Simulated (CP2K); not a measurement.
# C3H4FN (SMILES C=C=C(N)F) at GFN1-xTB

What is the energy change on altering one bond length of C3H4FN at GFN1-xTB? 

The results are computed with CP2K 2026.2.

1 further run of the same task is left out (set aside as unsound or not needed).

## (1) The system as given

C3H4FN: 9 atoms, total charge 0, spin state singlet. SMILES: `C=C=C(N)F`. The coordinates come from a GFN2-xTB relaxation. This is one conformer, not always the lowest.

Bond lengths: C1–C2 1.296 Å, C2–C3 1.304 Å, C3–N4 1.389 Å, C3–F5 1.362 Å, C1–H6 1.081 Å, C1–H7 1.081 Å, N4–H8 1.011 Å, N4–H9 1.008 Å. Angles: C1–C2–C3 178.4°, C2–C3–N4 128.1°, C2–C3–F5 120.2°, N4–C3–F5 111.6°, C2–C1–H6 121.9°, C2–C1–H7 122.1°, C3–N4–H8 113.1°, C3–N4–H9 114.0°, H6–C1–H7 116.0°, H8–N4–H9 113.4°.

## (2) Energy and gradient at GFN1-xTB

File calc.inp:

```
&GLOBAL
    PROJECT_NAME calc
    RUN_TYPE ENERGY_FORCE
    PRINT_LEVEL MEDIUM
&END GLOBAL

&FORCE_EVAL
    METHOD Quickstep
    &DFT
        CHARGE 0
        MULTIPLICITY 1
        # Quickstep
        &QS
            METHOD XTB
            EPS_DEFAULT 1.0E-10
            &XTB
                GFN_TYPE 1
                CHECK_ATOMIC_CHARGES F
            &END XTB
        &END QS
        &POISSON
            PERIODIC NONE
            POISSON_SOLVER ANALYTIC
        &END POISSON
        &SCF
            SCF_GUESS ATOMIC
            EPS_SCF 1.0E-06
            MAX_SCF 40
            &OT ON
                MINIMIZER DIIS
                PRECONDITIONER FULL_ALL
            &END OT
            &OUTER_SCF
                EPS_SCF 1.0E-06
                MAX_SCF 5
            &END OUTER_SCF
        &END SCF
        &PRINT
            &MOMENTS
                PERIODIC F
                REFERENCE COM
                MAX_MOMENT 1
            &END MOMENTS
            &MO_CUBES
                NLUMO 1
                NHOMO -1
                WRITE_CUBE F
            &END MO_CUBES
            &HIRSHFELD OFF
            &END HIRSHFELD
        &END PRINT
    &END DFT
    &SUBSYS
        # vacuum box
        &CELL
            ABC [angstrom] 14.9 16.2 16
            PERIODIC NONE
        &END CELL
        &COORD
            C      6.757870     9.291400     7.048135
            C      7.189360     8.394760     7.878585
            C      7.638490     7.474310     8.686185
            N      7.000470     6.313280     9.102305
            F      8.900240     7.561640     9.190295
            H      6.262910    10.191160     7.386005
            H      6.870500     9.184890     5.978635
            H      7.290030     6.008840    10.021365
            H      5.999760     6.329440     8.982915
        &END COORD
    &END SUBSYS
    &PRINT
        &FORCES ON
        &END FORCES
    &END PRINT
&END FORCE_EVAL
```

Run with:

```
OMP_NUM_THREADS=1 cp2k.psmp calc.inp > calc.out
```

What it wrote:

```text
CP2K| version string:                                       CP2K version 2026.2
 CP2K| Input file name                                                  calc.inp

 GLOBAL| Basis set file name                                           BASIS_SET
 GLOBAL| Potential file name                                           POTENTIAL
 GLOBAL| Coordinate file name                                      __STD_INPUT__
 GLOBAL| Method name                                                        CP2K
 GLOBAL| Project name                                                       calc
 GLOBAL| Run type                                                   ENERGY_FORCE
 GLOBAL| FFT library                                                       FFTW3
 GLOBAL| Diagonalization library                                       ScaLAPACK
 GLOBAL| Global print level                                               MEDIUM
 GLOBAL| Total number of message passing processes                             1
 GLOBAL| Number of threads for this process                                    1
 GLOBAL| CPU model name                          Intel(R) Xeon(R) Platinum 8488C

 CELL| Volume [angstrom^3]:                                          3862.080000
 CELL| Vector a [angstrom]:      14.900     0.000     0.000   |a| =    14.900000
 CELL| Vector b [angstrom]:       0.000    16.200     0.000   |b| =    16.200000
 CELL| Vector c [angstrom]:       0.000     0.000    16.000   |c| =    16.000000
 CELL| Angle (b,c), alpha [degree]:                                    90.000000
 CELL| Angle (a,c), beta  [degree]:                                    90.000000
 CELL| Angle (a,b), gamma [degree]:                                    90.000000
 CELL| Numerically orthorhombic:                                             YES
 CELL| Periodicity                                                          NONE

 GENERATE|  Preliminary Number of Bonds generated:                             0
 GENERATE|  Achieved consistency in connectivity generation.

 xTB| Parameter file                                             xTB1_parameters
 xTB| Basis expansion STO-NG                                                   6
 xTB| Basis expansion STO-NG for Hydrogen                                      4
 xTB| Repulsive pair potential accuracy                               0.1000E-09
 xTB| Repulsive enhancement factor                                      0.000000
 xTB| Halogen interaction potential                                            T
 xTB| Halogen interaction potential cutoff radius                         20.000
 xTB| Nonbonded interactions                                                   F
 xTB| vdW potential type:                                              DFTD3(BJ)
 xTB| D3 Dispersion: Parameter                                         dftd3.dat
 xTB| Huckel constants ks kp kd                        1.850     2.250     2.000
 xTB| Huckel constants ksp k2sh                                  2.080     2.850
 xTB| Mataga-Nishimoto exponent                                            2.000
 xTB| Repulsion potential exponent                                         1.500
 xTB| Coordination number scaling kcn(s) kcn(p) kc     0.006    -0.003    -0.005
 xTB| Electronegativity scaling                                           -0.007
 xTB| Halogen potential scaling kxr kx2                          1.300     0.440
 xTB| SCC mixer:                                                       AUTO
 xTB| tblite accuracy:                                                 1.000E+00
 xTB| tblite SCC mixer damping:                                            0.400
 xTB| tblite SCC mixer iterations:                                           250
 xTB| tblite SCC mixer memory:                                               250
 xTB| tblite SCC mixer solver:                                         GVD
 xTB| tblite SCC mixer omega0:                                         1.000E-02
 xTB| tblite SCC mixer min weight:                                     1.000E+00
 xTB| tblite SCC mixer max weight:                                     1.000E+05
 xTB| tblite SCC mixer weight factor:                                  1.000E-02

 vdW POTENTIAL|                                                   Pair Potential
 vdW POTENTIAL|          DFT-D3 (Version 3.1)
 vdW POTENTIAL|          Potential Form: S. Grimme et al, JCP 132: 154104 (2010)
 vdW POTENTIAL|          BJ Damping: S. Grimme et al, JCC 32: 1456 (2011)
 vdW POTENTIAL|          Cutoff Radius [Bohr]:                             15.00
 vdW POTENTIAL|          s6 Scaling Factor:                               1.0000
 vdW POTENTIAL|          a1 Damping Factor:                               0.6300
 vdW POTENTIAL|          s8 Scaling Factor:                               2.4000
 vdW POTENTIAL|          a2 Damping Factor:                               5.0000
 vdW POTENTIAL|          Cutoff for CN calculation:                   0.1000E-05

 ATOMIC KIND INFORMATION

  1. Atomic kind: C                                     Number of atoms:       3

     Orbital Basis Set                                             Carbon_STO-6G

       Number of orbital shell sets:                                           2
       Number of orbital shells:                                               2
       Number of primitive Cartesian functions:                               12
       Number of Cartesian basis functions:                                    4
       Number of spherical basis functions:                                    4
       Norm type:                                                              2

[... 112 lines left out ...]
 Number of orbital functions:                                                 28
 Number of independent orbital functions:                                     28

 SCF WAVEFUNCTION OPTIMIZATION

  ----------------------------------- OT ---------------------------------------
  Minimizer      : DIIS                : direct inversion
                                         in the iterative subspace
                                         using   7 DIIS vectors
                                         safer DIIS on
  Preconditioner : FULL_ALL            : diagonalization, state selective
  Precond_solver : DEFAULT
  stepsize       :    0.15000000                  energy_gap     :    0.08000000
  eps_taylor     :   0.10000E-15                  max_taylor     :             4
  ----------------------------------- OT ---------------------------------------

  Step     Update method      Time    Convergence         Total energy    Change
  ------------------------------------------------------------------------------
     1 OT DIIS     0.15E+00    0.0     0.07018159       -16.6971457179 -1.67E+01
     2 OT DIIS     0.15E+00    0.0     0.05978296       -16.7054393942 -8.29E-03
     3 OT DIIS     0.15E+00    0.0     0.01176987       -16.7697956107 -6.44E-02
[... 6 lines of this table left out ...]
    10 OT DIIS     0.15E+00    0.0     0.00000088       -16.7720334050 -6.01E-09

  *** SCF run converged in    10 steps ***

  Core Hamiltonian energy:                                    -17.01441290898352
  Repulsive potential energy:                                   0.21156344378177
  Electronic energy:                                            0.03286930221005
  DFTB3 3rd order energy:                                       0.00026685929400
  Dispersion energy:                                           -0.00232010133854
  Correction for halogen bonding:                               0.00000000000000

  Total energy:                                               -16.77203340503624

  outer SCF iter =    1 RMS gradient =   0.88E-06 energy =        -16.7720334050
  outer SCF loop converged in   1 iterations or   10 steps

 MULLIKEN POPULATION ANALYSIS

  # Atom   Element   Kind        Atomic population                    Net charge
       1     C          1                 4.035906                     -0.035906
       2     C          1                 4.119718                     -0.119718
       3     C          1                 3.650595                      0.349405
[... 5 lines of this table left out ...]
       9     H          4                 0.782165                      0.217835
 # Total charge                          28.000000                      0.000000

 TB_DIPOLE| Dipole type                                             non-periodic
 TB_DIPOLE| Ref. Point [Bohr]      14.30275407      14.64444231      15.99132977
 TB_DIPOLE| Moment [a.u.]          -0.91823531      -0.16896210       0.08431971
 TB_DIPOLE| Moment [Debye]         -2.33392115      -0.42945879       0.21431930
 TB_DIPOLE| Derivative [a.u.]       0.00000000       0.00000000       0.00000000

 -------------------------------------------------------------------------------
 ----                             MULTIGRID INFO                            ----
 -------------------------------------------------------------------------------
 total grid count     :          2756              cutoff [a.u.]            1.00

 PW_GRID| Information for grid number                                          2
 PW_GRID| Cutoff [a.u.]                                                      1.0
 PW_GRID| spherical cutoff:                                                   NO
 PW_GRID|   Bounds   1             -7       7                Points:          15
 PW_GRID|   Bounds   2             -7       7                Points:          15
 PW_GRID|   Bounds   3             -7       7                Points:          15
 PW_GRID| Volume element (a.u.^3)   7.722         Volume (a.u.^3)     26062.6080
 PW_GRID| Grid span                                                    FULLSPACE

 POISSON| Solver                                                        ANALYTIC
 POISSON| Periodicity                                                       NONE

  Eigenvalues of the occupied subspace spin            1
 ---------------------------------------------
      -0.84576658     -0.78433844     -0.65717905     -0.64039191
      -0.60774032     -0.58492460     -0.56681339     -0.56506199
      -0.54222665     -0.54105658     -0.51063432     -0.47687423
      -0.45299331     -0.39414237
 Fermi Energy [eV] :  -10.725159

 ENERGY| Total FORCE_EVAL ( QS ) energy [hartree]            -16.772033405074271

 FORCES| Atomic forces [hartree/bohr]
 FORCES|   Atom     x               y               z               |f|
 FORCES|      1 -1.20439227E-03  2.79844960E-03 -1.48368913E-03   3.38868918E-03
 FORCES|      2  3.20163515E-03 -7.68078981E-03  6.07760151E-03   1.03044767E-02
 FORCES|      3  8.95919194E-03  8.66191726E-04  4.14827114E-03   9.91088098E-03
[... 6 lines of this table left out ...]
 FORCES| Sum    -1.63443478E-17  1.66316613E-16 -5.42101086E-17
 FORCES| Total atomic force                                       1.75690323E-16

 MEMORY| Estimated peak process memory [MiB]                                 202

 -------------------------------------------------------------------------------
 ----                             MULTIGRID INFO                            ----
 -------------------------------------------------------------------------------
 total grid count     :          8177              cutoff [a.u.]            1.00

 -------------------------------------------------------------------------------
 -                                                                             -
 -                                T I M I N G                                  -
 -                                                                             -
 -------------------------------------------------------------------------------
 SUBROUTINE                       CALLS  ASD         SELF TIME        TOTAL TIME
                                MAXIMUM       AVERAGE  MAXIMUM  AVERAGE  MAXIMUM
 CP2K                                 1  1.0    0.010    0.010    0.364    0.364
 qs_forces                            1  2.0    0.000    0.000    0.227    0.227
 qs_energies                          1  3.0    0.000    0.000    0.223    0.223
 scf_env_do_scf                       1  4.0    0.000    0.000    0.206    0.206
 scf_env_do_scf_inner_loop           10  5.0    0.001    0.001    0.195    0.195
 qs_scf_new_mos                      10  6.0    0.000    0.000    0.184    0.184
 qs_scf_loop_do_ot                   10  7.0    0.000    0.000    0.184    0.184
 ot_scf_mini                         10  8.0    0.000    0.000    0.178    0.178
 dbcsr_multiply_generic             289 11.2    0.009    0.009    0.174    0.174
 qs_init_subsys                       1  2.0    0.002    0.002    0.126    0.126
 ot_mini                             10  9.0    0.000    0.000    0.122    0.122
 qs_dispersion_pairpot_init           1  3.0    0.114    0.114    0.114    0.114
 qs_ot_get_derivative                10 10.0    0.000    0.000    0.106    0.106
 make_m2s                           578 12.2    0.005    0.005    0.071    0.071
 qs_ot_get_derivative_taylor          8 11.0    0.000    0.000    0.061    0.061
 -------------------------------------------------------------------------------

 -------------------------------------------------------------------------------
```

It took 1.5 s on 1 thread of Intel Xeon Platinum 8488C (Sapphire Rapids), shared host; peak memory 0.2 GiB.

(Part 1 of 2 ends here.)
